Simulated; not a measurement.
**A barrier at the coupled-cluster level**

Start structure (C2H5NS, closed shell), relaxed at PBE0-D4/def2-TZVP:

```json
{"atom": "H1", "x (Å)": "-0.8884", "y (Å)": "-1.1907", "z (Å)": "-1.1034"}
{"atom": "C2", "x (Å)": "-0.0427", "y (Å)": "-0.9258", "z (Å)": "-0.4707"}
{"atom": "C3", "x (Å)": "-0.2529", "y (Å)": "0.4530", "z (Å)": "0.0657"}
{"atom": "S4", "x (Å)": "1.0157", "y (Å)": "1.0964", "z (Å)": "1.1367"}
{"atom": "N5", "x (Å)": "-1.2828", "y (Å)": "1.1182", "z (Å)": "-0.2333"}
{"atom": "H6", "x (Å)": "0.0420", "y (Å)": "-1.6472", "z (Å)": "0.3456"}
{"atom": "H7", "x (Å)": "0.8792", "y (Å)": "-0.9741", "z (Å)": "-1.0555"}
{"atom": "H8", "x (Å)": "1.8293", "y (Å)": "0.0297", "z (Å)": "1.1149"}
{"atom": "H9", "x (Å)": "-1.2995", "y (Å)": "2.0403", "z (Å)": "0.1998"}
```

The step: C₂H₅NS (CC(=N)S) → C₂H₅NS (C=C(N)S); bonds formed: H1–N5; bonds broken: H1–C2. Basis: def2-TZVPP and def2-QZVPP; cores frozen in the correlated methods. Extrapolation: Hartree–Fock as exp(−7.88 √X), correlation as X^−2.97. Energies below are by CCSD(T) at an estimated basis limit (MP2 extrapolated from triple and quadruple zeta, plus CCSD(T) − MP2 in triple zeta).

Problem. What are the electronic barrier and the energy of the step, from the start structure to the end structure? (Judge from chemistry; the value comes from the calculation.)

Solution. Computed: Barrier 277.6 kJ/mol; step energy 32.2 kJ/mol (uphill); reverse barrier, their difference, 245.4 kJ/mol. Barrier and step energy count from the start structure, the reverse barrier from the end structure.

The saddle point: One imaginary mode of 1945i cm⁻¹.
```json
{"pair": "H1–N5", "start (Å)": "2.50", "saddle (Å)": "1.28", "end (Å)": "1.01"}
{"pair": "H1–C2", "start (Å)": "1.09", "saddle (Å)": "1.52", "end (Å)": "2.58"}
```

Zero-point energy (harmonic, PBE0-D4): ZPE is 180.0 kJ/mol at the start and 165.2 kJ/mol at the saddle, so the barrier goes from 277.6 to 262.7 kJ/mol.

First-order rate constant out of the start structure at 898 K by transition-state theory, with harmonic vibrational free energies alone and no tunnelling: ΔA‡ = 272.3 kJ/mol, so k = (kB T/h) exp(−ΔA‡/kB T) ≈ 10^-3 s⁻¹ (an order of magnitude at best: rotation, the number of equivalent paths and anharmonicity are left out).

No T1 diagnostic of these runs exceeds 0.017.

For scale, one of the runs: CCSD(T)/def2-TZVPP, 205 basis functions, launched by `dft run in.yaml --threads 4 --pin off --events-out ev --progress --plain --max-ram 9574MiB`. The run took 53 s on 4 CPU threads of an Arm Neoverse V1 (shared host), with 2.6 GiB of host memory at its peak.
